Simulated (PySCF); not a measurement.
**Relativistic terms along the 18-electron series**

Hartree-Fock calculated with PySCF 2.14 for the closed shells 1s1/2, 2s1/2, 2p1/2, 2p3/2, 3s1/2, 3p1/2, 3p3/2, each ion in its own even-tempered s, p basis with a Gaussian nucleus. DC is four-component Dirac-Coulomb; Gaunt and Breit enter at first order (for levels, after relaxing the spinors in their mean field); X2C-1e keeps the bare 1/r₁₂; QED is absent.

| ion | E(DC) (hartree) | DC − non-relativistic (hartree) | X2C-1e − DC (hartree) | Gaunt (hartree) | Breit (hartree) |
| --- | --- | --- | --- | --- | --- |
| Ar | -528.675 | -1.867 | 0.05010 | 0.1434 | 0.1324 |
| Ni¹⁰⁺ | -1482.617 | -12.64 | 0.2126 | 0.6627 | 0.6034 |
| Rb¹⁹⁺ | -2779.403 | -41.84 | 0.5204 | 1.690 | 1.531 |
| Ag²⁹⁺ | -4727.238 | -116.8 | 1.116 | 3.731 | 3.371 |
| Ba³⁸⁺ | -6962.456 | -248.4 | 1.955 | 6.643 | 5.995 |
| Tb⁴⁷⁺ | -9688.761 | -475.3 | 3.172 | 10.86 | 9.803 |
| Ir⁵⁹⁺ | -14168.943 | -1007 | 5.593 | 19.11 | 17.26 |
| Fm⁸²⁺ | -26099.058 | -3403 | 14.73 | 47.27 | 42.91 |
| Mt⁹¹⁺ | -32372.800 | -5242 | 21.42 | 65.09 | 59.30 |

Problem. Estimate the missing row, Fr⁶⁹⁺.

Solution. The calculation gives E(DC) (hartree) -18746.425; DC − non-relativistic (hartree) -1757; X2C-1e − DC (hartree) 8.610; Gaunt (hartree) 28.94; Breit (hartree) 26.19.

Problem. With what power of Z does each term grow between Z = 28 and Z = 109?

Solution. DC − non-relativistic: 4.44; X2C-1e − DC: 3.39; Gaunt: 3.38; Breit: 3.38. One-electron relativistic terms scale as Z⁴α² at low Z and faster as Zα grows; two-electron ones (picture change, Gaunt, Breit) as Z³α².

Timing: 10 timed runs behind this took 53 s to 2.4 min of wall time each (median 84 s), on one thread of various AMD EPYC, Arm Neoverse and Intel Xeon processors. The hosts were shared with other jobs.
